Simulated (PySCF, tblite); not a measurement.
# C₄H₄S: protonation, NMR shifts, electronic excitations

What do calculations give for the protonation, NMR shifts, electronic excitations of C₄H₄S (`c1ccsc1`)?

Programs: tblite 0.8.0 and PySCF 2.14.0, with routines of our own; each step states its level. All values are computed. Atoms count from 0.

### 1 The starting structure

9 atoms, charge 0, multiplicity 1; geometry from: start built from the parent or by distance geometry.

### 2 Geometry optimisation with GFN2-xTB

What the job is given:

```
{"job": {"kind": "relax", "xc": "GFN2-xTB", "basis": "xTB"}, "charge": 0, "multiplicity": 1}
C      0.515700    -0.779200     0.071300
C     -0.820900    -0.451100     0.093000
C     -1.130900     0.835500    -0.041900
S      0.506300     1.782400    -0.300700
C      1.375400     0.246400    -0.111400
H      0.855300    -1.817300     0.190600
H     -1.595400    -1.229400     0.263600
H     -2.138400     1.260500    -0.033700
H      2.460000     0.164400    -0.181100
```

Command:

```console
$ OMP_NUM_THREADS=1 python redox_run.py task.json out
```

One launch serves the whole session: the jobs run in the order shown.

The log of the run:

```text
step      E/eV     max force
  0    -375.49675    2.791
  1    -375.72356    1.985
  2    -375.84892    1.135
  3    -375.91165    1.021
  4    -375.94454    0.645
  5    -375.98336    0.474
  6    -375.99818    0.389
  7    -376.00812    0.222
  8    -376.01136    0.179
  9    -376.01315    0.112
 10    -376.01402    0.076
 11    -376.01432    0.034
 12    -376.01438    0.013
 13    -376.01439    0.009
```

Step by step:

| step | energy from step 0 (eV) | largest force (eV/Å) |
| --- | --- | --- |
| 0 | 0.0000 | 2.7906 |
| 1 | -0.2268 | 1.9851 |
| 2 | -0.3522 | 1.1347 |
| 3 | -0.4149 | 1.0212 |
| 4 | -0.4478 | 0.6455 |
| 5 | -0.4866 | 0.4744 |
| 6 | -0.5014 | 0.3894 |
| 7 | -0.5114 | 0.2217 |
| 8 | -0.5146 | 0.1786 |
| 9 | -0.5164 | 0.1116 |
| 10 | -0.5173 | 0.0763 |
| 11 | -0.5176 | 0.0341 |
| 12 | -0.5176 | 0.0132 |
| 13 | -0.5176 | 0.0088 |

Distances of close pairs at the start and the end, largest changes first:

| bond | before (Å) | after (Å) | change (Å) |
| --- | --- | --- | --- |
| C2–S3 | 1.909 | 1.719 | -0.190 |
| S3–C4 | 1.775 | 1.719 | -0.056 |
| C0–C1 | 1.376 | 1.415 | +0.038 |
| C1–H6 | 1.111 | 1.075 | -0.036 |
| C1–C2 | 1.330 | 1.356 | +0.026 |
| C0–H5 | 1.099 | 1.075 | -0.024 |
| C2–H7 | 1.094 | 1.072 | -0.022 |
| C4–H8 | 1.090 | 1.072 | -0.018 |

The end geometry stands in the next job.

### 3 Vibrational analysis with GFN2-xTB

What the job is given:

```
{"job": {"kind": "ir", "xc": "GFN2-xTB", "basis": "xTB"}, "charge": 0, "multiplicity": 1}
C      0.527744    -0.838211     0.076276
C     -0.845572    -0.501241     0.115774
C     -1.058054     0.827259    -0.052826
S      0.411085     1.694662    -0.265327
C      1.321454     0.243097    -0.122553
H      0.902598    -1.839271     0.191996
H     -1.633754    -1.217526     0.263396
H     -1.988522     1.358587    -0.064623
H      2.390144     0.284631    -0.192470
```

The log of the run:

```text
mode    cm-1     km/mol
  1     403.8      0.05
  2     530.8      0.00
  3     590.0      0.86
  4     740.9      4.81
  5     746.5     25.35
  6     749.9      0.60
  7     830.1      2.59
  8     836.7     23.45
  9     851.5      0.00
 10     865.5      3.41
 11    1068.6      2.15
 12    1081.9      0.16
 13    1083.9      0.68
 14    1200.6      3.40
 15    1346.7     11.58
 16    1445.7     26.89
 17    1547.3      2.43
 18    3126.2     11.92
 19    3135.1     29.35
 20    3165.3     11.44
 21    3167.7      5.81
ZPE 170.555  H(298)-E 183.996  G(298)-E 100.640 kJ/mol  S 279.58 J/(mol K)
```

Which atoms move in the most intense modes:

```
cm⁻¹  km/mol                               atoms
 746    25.4  H7 45 %, H8 23 %, H6 11 %, H5 11 %
 837    23.4           C4 33 %, C2 33 %, S3 15 %
1347    11.6  C1 25 %, C0 25 %, C4 12 %, C2 12 %
1446    26.9  C0 30 %, C1 30 %, C4 19 %, C2 18 %
3126    11.9                    H6 47 %, H5 44 %
3135    29.4                    H5 45 %, H6 42 %
3165    11.4                             H8 86 %
3168     5.8                             H7 86 %
```

### 4 Optimising the geometry at PBE0-D3(BJ)/def2-SVP

The job, as its differences from that of step 3:

```diff
@@ -1,2 +1,2 @@
-{"job": {"kind": "ir", "xc": "GFN2-xTB", "basis": "xTB"}, "charge": 0, "multiplicity": 1}
+{"job": {"xc": "PBE0", "basis": "def2-SVP", "d3": "d3bj", "grid": 1, "kind": "geom"}, "charge": 0, "multiplicity": 1}
 C      0.527744    -0.838211     0.076276
```

The log of the run:

```text
step   0  E = -552.45380623  max force = 0.013209
step   1  E = -552.45514687  max force = 0.001546
step   2  E = -552.45515663  max force = 0.000059
optimisation converged
```

Wall time 14 s (1 thread of Arm Neoverse N1, shared host).

Step by step:

| step | energy from step 0 (eV) | largest force component (eV/Å) |
| --- | --- | --- |
| 0 | 0.0000 | 0.6792 |
| 1 | -0.0365 | 0.0795 |
| 2 | -0.0367 | 0.0030 |

Close pairs (by a distance rule), those that changed most:

| bond | before (Å) | after (Å) | change (Å) |
| --- | --- | --- | --- |
| C2–H7 | 1.072 | 1.089 | +0.018 |
| C4–H8 | 1.072 | 1.089 | +0.018 |
| C0–H5 | 1.075 | 1.091 | +0.016 |
| C1–H6 | 1.075 | 1.091 | +0.016 |
| C1–C2 | 1.356 | 1.370 | +0.014 |
| C0–C4 | 1.356 | 1.370 | +0.014 |
| C0–C1 | 1.415 | 1.424 | +0.010 |
| C2–S3 | 1.719 | 1.717 | -0.003 |

The next job starts from the end point, and lists it.

```csv
at the end point,value
point group (found at 0.08 Å tolerance),C2v
"rotational constants (GHz, main isotopes)","8.045, 5.408, 3.234"
dipole moment (D),0.46
```

### 5 Harmonic vibrations (C₄H₄S): PBE0-D3(BJ)/def2-SVP

What the job is given:

```
{"job": {"xc": "PBE0", "basis": "def2-SVP", "d3": "d3bj", "grid": 2, "kind": "hessian"}, "charge": 0, "multiplicity": 1}
C      0.532317    -0.842107     0.083869
C     -0.850618    -0.503331     0.119830
C     -1.065115     0.837918    -0.061238
S      0.409623     1.689825    -0.276645
C      1.332847     0.250571    -0.123364
H      0.919405    -1.854627     0.206119
H     -1.655072    -1.223880     0.273577
H     -2.014466     1.371709    -0.079670
H      2.419151     0.285538    -0.195838
```

The log of the run:

```text
coarse grid: 8448 points
cycle   1  E = -552.3727531168  dE =  7.902e-01  |g| = 2.796e-01  |ddm| = 3.396e+00
cycle   2  E = -552.3534738579  dE =  1.928e-02  |g| = 3.813e-01  |ddm| = 7.386e-01
cycle   3  E = -552.3943757374  dE = -4.090e-02  |g| = 6.162e-02  |ddm| = 5.152e-01
cycle   4  E = -552.3954437765  dE = -1.068e-03  |g| = 2.290e-02  |ddm| = 1.141e-01
cycle   5  E = -552.3955726799  dE = -1.289e-04  |g| = 6.748e-03  |ddm| = 2.671e-02
cycle   6  E = -552.3955848475  dE = -1.217e-05  |g| = 1.463e-03  |ddm| = 1.001e-02
cycle   7  E = -552.3955853893  dE = -5.417e-07  |g| = 1.161e-04  |ddm| = 1.806e-03
final grid: 78072 points
cycle   8  E = -552.4551484814  dE = -1.049e-05  |g| = 7.920e-03  |ddm| = 2.471e-02
cycle   9  E = -552.4551250694  dE =  2.341e-05  |g| = 1.181e-02  |ddm| = 2.245e-02
cycle  10  E = -552.4551657968  dE = -4.073e-05  |g| = 1.140e-03  |ddm| = 1.554e-02
cycle  11  E = -552.4551661669  dE = -3.701e-07  |g| = 2.526e-04  |ddm| = 1.543e-03
cycle  12  E = -552.4551661834  dE = -1.653e-08  |g| = 2.537e-05  |ddm| = 2.909e-04
cycle  13  E = -552.4551661836  dE = -1.842e-10  |g| = 8.597e-06  |ddm| = 5.736e-05
cycle  14  E = -552.4551661836  dE = -1.455e-11  |g| = 5.534e-06  |ddm| = 1.477e-05
converged SCF energy = -552.4551661836

mode    cm-1
  1     467.5
  2     585.9
  3     625.6
  4     699.6
  5     729.7
  6     774.1
  7     866.9
  8     887.9
  9     894.7
 10     938.0
 11    1066.5
 12    1087.8
 13    1091.6
 14    1267.1
 15    1407.8
 16    1493.0
 17    1587.0
 18    3235.7
 19    3248.5
 20    3277.2
 21    3279.6
ZPE 176.519  H(298)-E 189.565  G(298)-E 106.779 kJ/mol  S 277.66 J/(mol K)
```

It took 2.7 min on 1 thread of Arm Neoverse N1, shared host; peak memory 1.4 GiB.

Zero-point energy 176.52 kJ/mol (xTB gave 170.56).

### 6 Single point (C₄H₄S): wB97X-D3(BJ)/def2-TZVP

Geometry: PBE0-D3(BJ)/def2-SVP.

The job, as its differences from that of step 5:

```diff
@@ -1,2 +1,2 @@
-{"job": {"xc": "PBE0", "basis": "def2-SVP", "d3": "d3bj", "grid": 2, "kind": "hessian"}, "charge": 0, "multiplicity": 1}
+{"job": {"kind": "sp", "xc": "wB97X", "basis": "def2-TZVP", "d3": "d3bj", "grid": 2}, "charge": 0, "multiplicity": 1}
 C      0.532317    -0.842107     0.083869
```

The log of the run:

```text
coarse grid: 8448 points
cycle   1  E = -553.1528170599  dE =  1.065e+00  |g| = 2.366e-01  |ddm| = 2.481e+00
cycle   2  E = -553.1692978590  dE = -1.648e-02  |g| = 1.247e-01  |ddm| = 3.099e-01
cycle   3  E = -553.1723369154  dE = -3.039e-03  |g| = 5.664e-02  |ddm| = 1.481e-01
cycle   4  E = -553.1732210522  dE = -8.841e-04  |g| = 1.097e-02  |ddm| = 7.996e-02
cycle   5  E = -553.1732652648  dE = -4.421e-05  |g| = 3.543e-03  |ddm| = 2.762e-02
cycle   6  E = -553.1732691163  dE = -3.852e-06  |g| = 1.089e-03  |ddm| = 7.421e-03
final grid: 78072 points
cycle   7  E = -553.1647137133  dE = -3.128e-05  |g| = 2.334e-03  |ddm| = 2.702e-02
cycle   8  E = -553.1647143335  dE = -6.202e-07  |g| = 1.892e-03  |ddm| = 3.858e-03
cycle   9  E = -553.1647151401  dE = -8.067e-07  |g| = 2.389e-04  |ddm| = 1.480e-03
cycle  10  E = -553.1647151611  dE = -2.096e-08  |g| = 1.174e-04  |ddm| = 5.330e-04
cycle  11  E = -553.1647151650  dE = -3.845e-09  |g| = 3.122e-05  |ddm| = 1.317e-04
converged SCF energy = -553.1647151650
```

Wall time 18 s (1 thread of Arm Neoverse N1, shared host); peak memory 0.63 GiB.

The fields below are evaluated on a grid from the run's orbitals.

Frontier orbitals at wB97X/def2-TZVP, with the share of their density that lies nearest to each atom:

| orbital | energy (eV) | lies on |
| --- | --- | --- |
| HOMO | -9.15 | C2, C4 about 31 % each; C0, C1 about 12 % each |
| LUMO | 1.64 | S3 21 %; C2, C4 about 21 % each; C0, C1 about 10 % each |

ELF in a plane through or near 9 of the atoms.

Ten even steps from '0' (0.00) to '9' (1.00):
```
0000000000000000000000000000
0000000000001121000000000000
0000000000025665210000000000
0000000000258888520000000000
0000000000268888620000000000
0000013300252442520024100000
0000389963462672643699830000
0000899998588348858999970000
0000799997636446276999980000
0000589984235115325899850000
0000001124863563784211000000
0000000014525673544100000000
0000000279974774899720000000
0000002799996336999972000000
0000002799994014999982000000
0000000399982002899930000000
0000000001210000121000000000
0000000000000000000000000000
0000000000000000000000000000
0000000000000000000000000000
```
The map spans 9.8 Å across and 8.7 Å up, centred on the molecule. Atoms in the plane (x, y in Å): C0 (-0.7, -0.7), C1 (0.7, -0.7), C2 (1.2, 0.6), S3 (0.0, 1.8), C4 (-1.2, 0.6), H5 (-1.3, -1.6), H6 (1.3, -1.6), H7 (2.3, 0.9), H8 (-2.3, 0.9).

log10 of the density (e/Å³) in the same plane.

Ten even steps from '0' (-4.0) to '9' (1.6):
```
0000000000111121110000000000
0000000001223333221000000000
0000000012334444332100000000
0000000123445555443210000000
0000112233556776553322110000
0001223444567997654443221000
0001334555667997665554331000
0012346677777777777766432100
0012346777987667797776432100
0012345667876666787665432100
0001234456777777776544321000
0000123456799779976543210000
0000113456777777776543110000
0000013456776666776543110000
0000013355665555665533100000
0000012344444334444432100000
0000001122222222222211000000
0000000011111001111100000000
0000000000000000000000000000
0000000000000000000000000000
```
The map spans 9.8 Å across and 8.7 Å up, centred on the molecule. Atoms in the plane (x, y in Å): C0 (-0.7, -0.7), C1 (0.7, -0.7), C2 (1.2, 0.6), S3 (0.0, 1.8), C4 (-1.2, 0.6), H5 (-1.3, -1.6), H6 (1.3, -1.6), H7 (2.3, 0.9), H8 (-2.3, 0.9).

On the surface of density 0.002 e/bohr³ the electrostatic potential runs from -0.68 V near C1 to 1.15 V near H7.

### 7 Relaxing the molecule with GFN2-xTB

This step treats C4H5S+, `C1=CC[S+]=C1`.

What the job is given:

```
{"job": {"kind": "relax", "xc": "GFN2-xTB", "basis": "xTB"}, "charge": 1, "multiplicity": 1}
C      0.548600    -0.848200     0.078600
C     -0.861300    -0.494700     0.096800
C     -1.047700     0.830300    -0.058000
S      0.407100     1.704400    -0.297200
C      1.329600     0.246700    -0.112000
H      0.908400    -1.856400     0.197300
H     -1.654600    -1.218100     0.262600
H     -2.003000     1.380700    -0.074600
H      2.428200     0.278700    -0.197100
H     -0.778700     1.171800     0.904700
```

The log of the run:

```text
step      E/eV     max force
  0    -376.11473    4.907
  1    -376.61888    2.277
  2    -376.81964    1.714
  3    -377.04660    1.251
  4    -377.14589    1.389
  5    -377.25594    1.120
  6    -377.32816    0.602
  7    -377.35709    0.533
  8    -377.38197    0.464
  9    -377.41245    0.572
 10    -377.43596    0.486
 11    -377.45856    0.462
 12    -377.48927    0.589
 13    -377.52452    0.563
 14    -377.55270    0.548
 15    -377.57192    0.348
 16    -377.58229    0.227
 17    -377.58842    0.217
 18    -377.59315    0.247
 19    -377.59703    0.203
 20    -377.60055    0.177
 21    -377.60337    0.089
 22    -377.60410    0.073
 23    -377.60468    0.070
 24    -377.60524    0.074
 25    -377.60609    0.074
 26    -377.60675    0.062
 27    -377.60706    0.043
 28    -377.60719    0.031
 29    -377.60728    0.030
 30    -377.60738    0.028
 31    -377.60745    0.020
 32    -377.60751    0.022
 33    -377.60755    0.019
 34    -377.60758    0.014
 35    -377.60759    0.009
```

Along the way: (not every step is listed)

```
step  energy from step 0 (eV)  largest force (eV/Å)
   0                   0.0000                4.9066
   1                  -0.5041                2.2766
   2                  -0.7049                1.7139
   3                  -0.9319                1.2513
   4                  -1.0312                1.3892
   5                  -1.1412                1.1197
   6                  -1.2134                0.6018
   7                  -1.2424                0.5330
   8                  -1.2672                0.4639
  10                  -1.3212                0.4859
  12                  -1.3745                0.5894
  14                  -1.4380                0.5481
  16                  -1.4676                0.2273
  18                  -1.4784                0.2470
  20                  -1.4858                0.1773
  22                  -1.4894                0.0731
  24                  -1.4905                0.0741
  26                  -1.4920                0.0619
  28                  -1.4925                0.0312
  30                  -1.4926                0.0279
  31                  -1.4927                0.0200
  32                  -1.4928                0.0220
  33                  -1.4928                0.0187
  34                  -1.4928                0.0142
  35                  -1.4929                0.0091
```

Distances of close pairs at the start and the end, largest changes first:

```csv
bond,before (Å),after (Å),change (Å)
C1–C2,1.347,1.465,+0.118
C2–S3,1.714,1.811,+0.097
C0–C1,1.454,1.358,-0.095
S3–C4,1.735,1.661,-0.074
C0–C4,1.358,1.406,+0.048
C2–H9,1.056,1.095,+0.039
C4–H8,1.102,1.078,-0.024
C1–H6,1.086,1.077,-0.009
```

The end geometry stands in the next job.

### 8 Infrared spectrum with GFN2-xTB

What the job is given:

```
{"job": {"kind": "ir", "xc": "GFN2-xTB", "basis": "xTB"}, "charge": 1, "multiplicity": 1}
C      0.522158    -0.862287     0.015157
C     -0.768034    -0.510992     0.254552
C     -1.007741     0.934129     0.222391
S      0.581798     1.721508    -0.142190
C      1.350444     0.250851    -0.215165
H      0.895630    -1.871919    -0.001603
H     -1.569806    -1.201538     0.457495
H     -1.739688     1.225461    -0.538030
H      2.406494     0.192582    -0.424036
H     -1.394733     1.317651     1.172403
```

The log of the run:

```text
mode    cm-1     km/mol
  1     265.4     12.54
  2     457.4      0.93
  3     562.1      1.83
  4     660.3     56.80
  5     684.3     14.06
  6     787.5      9.98
  7     817.1      9.48
  8     837.8      1.10
  9     899.9      4.75
 10     913.8     23.54
 11     974.1      0.42
 12    1019.4     17.51
 13    1062.8      5.17
 14    1086.8      0.02
 15    1155.7     10.16
 16    1220.1     15.16
 17    1297.2    110.87
 18    1340.5     30.14
 19    1507.1     48.84
 20    2932.3     37.16
 21    2963.8     46.74
 22    3110.7     19.93
 23    3115.7     27.67
 24    3134.8     26.22
ZPE 196.226  H(298)-E 210.537  G(298)-E 123.713 kJ/mol  S 291.21 J/(mol K)
```

Which atoms move in the most intense modes:

```
cm⁻¹  km/mol                               atoms
 660    56.8  H6 25 %, C2 23 %, H9 18 %, H7 18 %
1297   110.9                    H9 43 %, H7 43 %
1340    30.1                    C0 39 %, C4 28 %
1507    48.8                    C1 48 %, C0 42 %
2932    37.2                    H9 49 %, H7 42 %
2964    46.7                    H7 51 %, H9 44 %
3116    27.7                             H6 80 %
3135    26.2                    H5 77 %, H6 11 %
```

### 9 Relaxing the molecule at PBE0-D3(BJ)/def2-SVP

This step treats C4H5S+, `C1=CC[S+]=C1`.

The job, as its differences from that of step 8:

```diff
@@ -1,2 +1,2 @@
-{"job": {"kind": "ir", "xc": "GFN2-xTB", "basis": "xTB"}, "charge": 1, "multiplicity": 1}
+{"job": {"xc": "PBE0", "basis": "def2-SVP", "d3": "d3bj", "grid": 1, "kind": "geom"}, "charge": 1, "multiplicity": 1}
 C      0.522158    -0.862287     0.015157
```

The log of the run:

```text
step   0  E = -552.77471442  max force = 0.012698
step   1  E = -552.77577142  max force = 0.003249
step   2  E = -552.77578840  max force = 0.000161
step   3  E = -552.77578847  max force = 0.000039
optimisation converged
```

Wall time 22 s (1 thread of Arm Neoverse N1, shared host).

Step by step:

```
step  energy from step 0 (eV)  largest force component (eV/Å)
   0                   0.0000                          0.6530
   1                  -0.0288                          0.1671
   2                  -0.0292                          0.0083
   3                  -0.0292                          0.0020
```

Close pairs (by a distance rule), those that changed most:

```csv
bond,before (Å),after (Å),change (Å)
C4–H8,1.078,1.096,+0.018
C1–H6,1.077,1.094,+0.017
C0–H5,1.077,1.091,+0.015
C2–H7,1.095,1.108,+0.013
C2–H9,1.095,1.108,+0.013
C0–C4,1.406,1.417,+0.010
C0–C1,1.358,1.366,+0.007
C2–S3,1.811,1.805,-0.006
```

The end geometry stands in the next job.

| at the end point | value |
| --- | --- |
| point group (found at 0.08 Å tolerance) | Cs |
| rotational constants (GHz, main isotopes) | 7.643, 5.023, 3.089 |

### 10 Harmonic vibrations (C₄H₅S+, C1=CC[S+]=C1): PBE0-D3(BJ)/def2-SVP

What the job is given:

```
{"job": {"xc": "PBE0", "basis": "def2-SVP", "d3": "d3bj", "grid": 2, "kind": "hessian"}, "charge": 1, "multiplicity": 1}
C      0.521050    -0.878391     0.011389
C     -0.770873    -0.510621     0.258762
C     -1.001570     0.940353     0.228262
S      0.581397     1.725712    -0.140137
C      1.346534     0.249698    -0.219736
H      0.896898    -1.902638    -0.011048
H     -1.588447    -1.208121     0.465123
H     -1.741125     1.241048    -0.540402
H      2.419633     0.208832    -0.438867
H     -1.385405     1.334759     1.190154
```

The log of the run:

```text
coarse grid: 9072 points
cycle   1  E = -552.7036332476  dE =  9.932e-01  |g| = 2.044e-01  |ddm| = 3.417e+00
cycle   2  E = -552.7021077263  dE =  1.526e-03  |g| = 2.290e-01  |ddm| = 5.535e-01
cycle   3  E = -552.7158616623  dE = -1.375e-02  |g| = 5.197e-02  |ddm| = 2.895e-01
cycle   4  E = -552.7164003966  dE = -5.387e-04  |g| = 3.205e-02  |ddm| = 8.891e-02
cycle   5  E = -552.7166810207  dE = -2.806e-04  |g| = 5.974e-03  |ddm| = 3.481e-02
cycle   6  E = -552.7166899842  dE = -8.964e-06  |g| = 1.433e-03  |ddm| = 7.270e-03
final grid: 83440 points
cycle   7  E = -552.7757677090  dE = -2.005e-06  |g| = 9.645e-03  |ddm| = 2.504e-02
cycle   8  E = -552.7757074429  dE =  6.027e-05  |g| = 1.698e-02  |ddm| = 2.929e-02
cycle   9  E = -552.7757944306  dE = -8.699e-05  |g| = 1.203e-03  |ddm| = 2.100e-02
cycle  10  E = -552.7757948522  dE = -4.216e-07  |g| = 1.939e-04  |ddm| = 1.569e-03
cycle  11  E = -552.7757948616  dE = -9.370e-09  |g| = 5.664e-05  |ddm| = 3.008e-04
cycle  12  E = -552.7757948622  dE = -6.545e-10  |g| = 3.507e-05  |ddm| = 1.080e-04
cycle  13  E = -552.7757948626  dE = -3.379e-10  |g| = 1.053e-05  |ddm| = 4.149e-05
cycle  14  E = -552.7757948626  dE = -2.797e-11  |g| = 1.919e-06  |ddm| = 1.057e-05
converged SCF energy = -552.7757948626

mode    cm-1
  1     274.6
  2     467.9
  3     599.8
  4     658.0
  5     708.1
  6     813.0
  7     860.8
  8     922.3
  9     926.1
 10    1002.2
 11    1010.2
 12    1086.1
 13    1097.2
 14    1122.7
 15    1227.3
 16    1323.3
 17    1342.5
 18    1440.1
 19    1582.7
 20    3047.8
 21    3099.0
 22    3231.2
 23    3236.4
 24    3263.8
ZPE 205.417  H(298)-E 219.347  G(298)-E 133.043 kJ/mol  S 289.46 J/(mol K)
```

Run time: 3.6 min. Hardware: 1 thread of Arm Neoverse N1, shared host; peak memory 1.5 GiB.

Zero-point energy 205.42 kJ/mol (xTB gave 196.23).

### 11 Single point (C₄H₅S+, C1=CC[S+]=C1): wB97X-D3(BJ)/def2-TZVP

Geometry: PBE0-D3(BJ)/def2-SVP.

The job, as its differences from that of step 10:

```diff
@@ -1,2 +1,2 @@
-{"job": {"xc": "PBE0", "basis": "def2-SVP", "d3": "d3bj", "grid": 2, "kind": "hessian"}, "charge": 1, "multiplicity": 1}
+{"job": {"kind": "sp", "xc": "wB97X", "basis": "def2-TZVP", "d3": "d3bj", "grid": 2}, "charge": 1, "multiplicity": 1}
 C      0.521050    -0.878391     0.011389
```

The log of the run:

```text
coarse grid: 9072 points
cycle   1  E = -553.4468471121  dE =  1.316e+00  |g| = 3.810e-01  |ddm| = 2.470e+00
cycle   2  E = -553.4755526289  dE = -2.871e-02  |g| = 3.124e-01  |ddm| = 5.764e-01
cycle   3  E = -553.4978091829  dE = -2.226e-02  |g| = 5.015e-02  |ddm| = 2.234e-01
cycle   4  E = -553.4984400939  dE = -6.309e-04  |g| = 2.355e-02  |ddm| = 1.051e-01
cycle   5  E = -553.4985695115  dE = -1.294e-04  |g| = 6.081e-03  |ddm| = 3.130e-02
cycle   6  E = -553.4985818998  dE = -1.239e-05  |g| = 2.304e-03  |ddm| = 1.059e-02
cycle   7  E = -553.4985842387  dE = -2.339e-06  |g| = 9.388e-04  |ddm| = 4.062e-03
final grid: 83440 points
cycle   8  E = -553.4894357208  dE = -3.199e-05  |g| = 3.286e-03  |ddm| = 2.479e-02
cycle   9  E = -553.4894363075  dE = -5.867e-07  |g| = 3.177e-03  |ddm| = 4.289e-03
cycle  10  E = -553.4894386056  dE = -2.298e-06  |g| = 1.971e-04  |ddm| = 2.175e-03
cycle  11  E = -553.4894386368  dE = -3.113e-08  |g| = 1.274e-04  |ddm| = 4.749e-04
cycle  12  E = -553.4894386434  dE = -6.638e-09  |g| = 4.712e-05  |ddm| = 1.454e-04
converged SCF energy = -553.4894386434
```

Run time: 16 s. Hardware: 1 thread of Arm Neoverse N1, shared host; peak memory 0.65 GiB.

(Continued in part 2 of 4.)
